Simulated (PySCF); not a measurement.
## Run times of cluster calculations

Single jobs in PySCF with density fitting, those on clusters of several parts including the runs of the parts alone, on shared hosts, each launched as `OMP_NUM_THREADS=1 python cluster_run.py task.json out`; times are rough.

```csv
system (of a reaction: its main species),parts or species,job,basis functions,threads × CPU,wall time,peak memory (GiB)
SiH3Br and hydrogen fluoride,2,"excited states, CAM-B3LYP/def2-TZVPD, 6 singlets, 2 triplets, polarisability",176,1 × Arm Neoverse N1,41 s,0.9
LiF and LiCl,2,"NMR shieldings, PBE0/pcSseg-3, charges and field gradients",228,1 × Arm Neoverse N1,30 s,0.75
MgSiH4O2,4,"reaction energy, RI-MP2/def2-TZVPD",194,1 × Arm Neoverse N1,8.4 s,0.46
Ge2H3F,1,"EPR g and hyperfine tensors, B3LYP/IGLO-III on F, def2-TZVP-core on Ge, pcH-1 on H",231,1 × Arm Neoverse N1,5.2 min,0.81
Si2H5SCl,4,"reaction energy, wB97M-D3(BJ)/def2-TZVPD",223,1 × Arm Neoverse N1,47 s,0.8
```

```
system (of a reaction: its main species)  parts or species                                               job  basis functions        threads × CPU
                                C2H5ClZn                 4          reaction energy, wB97M-D3(BJ)/def2-TZVPD              216  1 × Arm Neoverse N1
   bromine monofluoride and formaldehyde                 2  spin-spin couplings, B3LYP/pcJ-1, pcSseg-1 on Br              142  1 × Arm Neoverse N1
                                 CH4O2Zn                 4           reaction energy, PBE0-D3(BJ)/def2-TZVPD              204  1 × Arm Neoverse N1
```

Problem. Estimate wall time and peak memory of the jobs in the second table.

Solution. C2H5ClZn, reaction energy: 60 s, 0.78 GiB; bromine monofluoride and formaldehyde, spin-spin couplings: 27 s, 0.94 GiB; CH4O2Zn, reaction energy: 26 s, 0.64 GiB.
